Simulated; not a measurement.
Born–Oppenheimer molecular dynamics of ClH$_{4}$NSi (7 atoms, charge 0, multiplicity 1). It starts from a relaxed structure.

These are results of RKS PBE0-D4/def2-SVPD, not measurements.

```
ensemble        : NVT, Langevin thermostat
time step       : 1 fs
steps asked     : 100
set temperature : 100 K
friction        : 0.005 /fs
seed            : 148586
```

Frames 1 fs apart, positions in Å, forces in eV/Å.

Velocities at 80 fs (Å/ps):

```
Si -2.18 -0.18 -0.61
Cl -1.53 -0.47 -0.28
H 9.88 -3.52 -1.88
H -6.67 -14.58 -2.51
N -0.39 -1.15 1.97
H 11.14 2.77 8.67
H -8.83 0.74 4.05
```

```xyz
7
Properties=species:S:1:pos:R:3:forces:R:3 time_fs=80 energy_less_start_eV=0.042 T=57
Si -0.118 -0.087 -0.010 0.11 -0.11 -0.24
Cl 0.315 -0.213 2.018 0.18 0.03 0.41
H 1.188 -0.073 -0.735 -0.09 0.24 0.16
H -0.978 1.125 -0.112 0.09 -0.10 -0.19
N -0.939 -1.463 -0.602 -1.02 -0.46 -0.16
H -1.955 -1.596 -0.519 0.71 0.19 0.03
H -0.477 -2.359 -0.718 0.03 0.22 -0.01
7
Properties=species:S:1:pos:R:3:forces:R:3 time_fs=81 energy_less_start_eV=0.038 T=58
Si -0.120 -0.087 -0.011 0.37 -0.26 -0.29
Cl 0.314 -0.213 2.017 0.17 0.04 0.41
H 1.196 -0.075 -0.735 -0.25 0.25 0.23
H -0.984 1.110 -0.116 0.01 0.06 -0.20
N -0.940 -1.464 -0.600 -0.59 -0.18 -0.17
H -1.941 -1.593 -0.510 0.08 0.13 0.06
H -0.486 -2.358 -0.713 0.20 -0.02 -0.04
7
Properties=species:S:1:pos:R:3:forces:R:3 time_fs=82 energy_less_start_eV=0.046 T=59
Si -0.122 -0.087 -0.011 0.57 -0.40 -0.30
Cl 0.313 -0.214 2.017 0.16 0.05 0.40
H 1.203 -0.076 -0.732 -0.34 0.25 0.25
H -0.990 1.095 -0.123 -0.07 0.21 -0.20
N -0.941 -1.465 -0.599 0.00 0.09 -0.21
H -1.926 -1.588 -0.500 -0.67 0.04 0.12
H -0.494 -2.357 -0.710 0.34 -0.24 -0.07
7
Properties=species:S:1:pos:R:3:forces:R:3 time_fs=83 energy_less_start_eV=0.058 T=48
Si -0.124 -0.088 -0.012 0.71 -0.51 -0.28
Cl 0.312 -0.215 2.017 0.15 0.06 0.39
H 1.206 -0.074 -0.725 -0.38 0.25 0.25
H -0.997 1.081 -0.131 -0.14 0.34 -0.19
N -0.941 -1.466 -0.597 0.42 0.24 -0.25
H -1.917 -1.583 -0.489 -1.16 -0.03 0.16
H -0.499 -2.358 -0.706 0.40 -0.35 -0.08
7
Properties=species:S:1:pos:R:3:forces:R:3 time_fs=84 energy_less_start_eV=0.051 T=60
Si -0.126 -0.089 -0.013 0.74 -0.55 -0.23
Cl 0.311 -0.216 2.017 0.13 0.07 0.38
H 1.206 -0.071 -0.716 -0.34 0.25 0.21
H -1.006 1.070 -0.142 -0.17 0.41 -0.17
N -0.941 -1.468 -0.596 0.29 0.10 -0.26
H -1.920 -1.580 -0.476 -0.97 -0.03 0.14
H -0.500 -2.362 -0.702 0.33 -0.26 -0.06
7
Properties=species:S:1:pos:R:3:forces:R:3 time_fs=85 energy_less_start_eV=0.036 T=77
Si -0.128 -0.090 -0.014 0.65 -0.49 -0.15
Cl 0.309 -0.216 2.017 0.12 0.09 0.38
H 1.202 -0.066 -0.706 -0.25 0.24 0.13
H -1.016 1.062 -0.155 -0.15 0.40 -0.14
N -0.941 -1.469 -0.596 -0.20 -0.29 -0.24
H -1.932 -1.577 -0.461 -0.29 -0.01 0.04
H -0.496 -2.370 -0.699 0.12 0.05 -0.02
7
Properties=species:S:1:pos:R:3:forces:R:3 time_fs=86 energy_less_start_eV=0.033 T=79
Si -0.130 -0.091 -0.015 0.46 -0.36 -0.07
Cl 0.308 -0.217 2.017 0.10 0.10 0.36
H 1.196 -0.058 -0.695 -0.11 0.23 0.04
H -1.028 1.058 -0.171 -0.07 0.32 -0.10
N -0.942 -1.470 -0.595 -0.71 -0.65 -0.19
H -1.946 -1.574 -0.445 0.42 0.01 -0.07
H -0.491 -2.378 -0.696 -0.09 0.34 0.03
7
Properties=species:S:1:pos:R:3:forces:R:3 time_fs=87 energy_less_start_eV=0.039 T=71
Si -0.132 -0.093 -0.016 0.21 -0.20 0.01
Cl 0.307 -0.218 2.017 0.08 0.12 0.35
H 1.188 -0.048 -0.685 0.05 0.22 -0.06
H -1.041 1.056 -0.187 0.03 0.20 -0.05
N -0.942 -1.472 -0.595 -1.08 -0.79 -0.13
H -1.957 -1.570 -0.431 0.91 0.00 -0.17
H -0.487 -2.381 -0.694 -0.21 0.45 0.05
7
Properties=species:S:1:pos:R:3:forces:R:3 time_fs=88 energy_less_start_eV=0.041 T=68
Si -0.133 -0.094 -0.017 -0.07 -0.04 0.07
Cl 0.307 -0.219 2.017 0.06 0.13 0.33
H 1.179 -0.036 -0.677 0.21 0.21 -0.16
H -1.054 1.055 -0.203 0.14 0.08 0.01
N -0.944 -1.474 -0.594 -1.17 -0.68 -0.09
H -1.960 -1.567 -0.419 1.04 -0.04 -0.21
H -0.484 -2.380 -0.691 -0.22 0.34 0.05
7
Properties=species:S:1:pos:R:3:forces:R:3 time_fs=89 energy_less_start_eV=0.036 T=73
Si -0.135 -0.096 -0.018 -0.28 0.11 0.10
Cl 0.306 -0.219 2.017 0.05 0.13 0.29
H 1.173 -0.022 -0.672 0.32 0.18 -0.22
H -1.066 1.055 -0.219 0.24 -0.04 0.07
N -0.946 -1.477 -0.594 -0.95 -0.37 -0.08
H -1.954 -1.563 -0.409 0.76 -0.11 -0.19
H -0.484 -2.374 -0.687 -0.14 0.09 0.02
7
Properties=species:S:1:pos:R:3:forces:R:3 time_fs=90 energy_less_start_eV=0.032 T=77
Si -0.136 -0.098 -0.020 -0.37 0.23 0.09
Cl 0.305 -0.220 2.017 0.03 0.14 0.25
H 1.171 -0.006 -0.670 0.32 0.15 -0.23
H -1.076 1.053 -0.233 0.31 -0.11 0.12
N -0.949 -1.479 -0.594 -0.43 -0.04 -0.13
H -1.942 -1.560 -0.399 0.17 -0.19 -0.10
H -0.484 -2.369 -0.682 -0.04 -0.18 0.00
7
Properties=species:S:1:pos:R:3:forces:R:3 time_fs=91 energy_less_start_eV=0.036 T=67
Si -0.138 -0.099 -0.022 -0.34 0.30 0.06
Cl 0.304 -0.220 2.017 0.02 0.14 0.21
H 1.173 0.011 -0.670 0.25 0.11 -0.20
H -1.082 1.051 -0.244 0.33 -0.15 0.15
N -0.952 -1.482 -0.594 0.25 0.24 -0.22
H -1.928 -1.558 -0.391 -0.55 -0.27 0.03
H -0.485 -2.366 -0.676 0.05 -0.38 -0.02
```

Of the whole run (100 fs, mean temperature of the second half 67 K): The mean temperature of the second half is 33 % below the set value. A run of 0.1 ps of so small a system gives no equilibrium averages.

The run took 4.8 min on 2 threads of Intel(R) Xeon(R) Platinum 8259CL CPU @ 2.50GHz (Skylake/Cascade Lake), on a shared host, peak memory 0.21 GiB.
